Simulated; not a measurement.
C₃H₄F₂, SMILES `C/C(F)=C/F` at its PBE0-D4/def2-TZVP geometry, where that method's forces vanish. The species carries charge 0 and has multiplicity 1.

```xyz
9

C     0.0080   -0.8869    0.7543
C    -0.4074    0.2288   -0.1211
F    -1.7215    0.4871   -0.1013
C     0.3920    0.9555   -0.8859
F    -0.0632    1.9495   -1.6494
H     1.0847   -1.0438    0.6901
H    -0.4987   -1.8110    0.4627
H    -0.2538   -0.6753    1.7946
H     1.4599    0.7962   -0.9441
```

(1) What forces (eV/Å) does r2SCAN-D4/def2-TZVPP give on these atoms? (Best estimate.)

Answers

(1) Computed: 
```
C1   0.014 -0.048  0.037
C2   0.199 -0.184  0.122
F3  -0.361  0.079 -0.002
C4   0.321 -0.112  0.040
F5  -0.148  0.261 -0.196
H6  -0.024  0.002  0.002
H7   0.003  0.004  0.011
H8  -0.001 -0.010 -0.007
H9  -0.003  0.008 -0.008
```

Wall-clock time of a run on this molecule: PBE0-D4/def2-TZVP relaxation, 11 s. It ran on one NVIDIA H100 GPU, with 2 threads of AMD EPYC 7R13. Shared host and GPU; development build.
